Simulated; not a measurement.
# Width of the whole s-p valence band of zinc-blende AlN (metastable phase) at several levels of theory

No measured width is given here for comparison.

```
level (code)                              value (eV)  cell (Å³/atom)
----------------------------------------  ----------  --------------
LDA                                   14.77           10.50
PBE                              (withheld)           10.50
revPBE                                14.79           10.82
PBEsol-D3(BJ)                         15.01           10.31
rVV10                                 14.76           10.73
r²SCAN                                15.70           10.50
r²SCAN-D4                             15.78           10.35
r²SCAN+rVV10                          15.76           10.39
B3LYP (VWN-RPA form)             (withheld)           10.50
dielectric-dependent PBE hybrid  (withheld)           10.50
HSE06-D3(BJ)                          16.58           10.16
Hartree–Fock                     (withheld)           10.50
```

**Question.** What belongs in the gaps?

**Answer.** 
- PBE, value (eV): 14.92
- B3LYP (VWN-RPA form), value (eV): 16.01
- dielectric-dependent PBE hybrid, value (eV): 16.23
- Hartree–Fock, value (eV): 20.57

Widths are read from band energies on the run's k points.  The dielectric-dependent PBE hybrid took an exact-exchange fraction of 0.218 (1/ε∞ as computed). Values are at the measured cell; revPBE at the level's own relaxed cell; PBEsol-D3(BJ) at the level's own relaxed cell; rVV10 at the level's own equilibrium cell; r²SCAN-D4 at the level's own equilibrium cell; r²SCAN+rVV10 at the level's own relaxed cell; HSE06-D3(BJ) at the level's own relaxed cell. Cutoffs and k meshes differ between the levels. The program's density-functional and Hartree–Fock values are scalar-relativistic unless marked +SOC, with PAW data made under PBE.
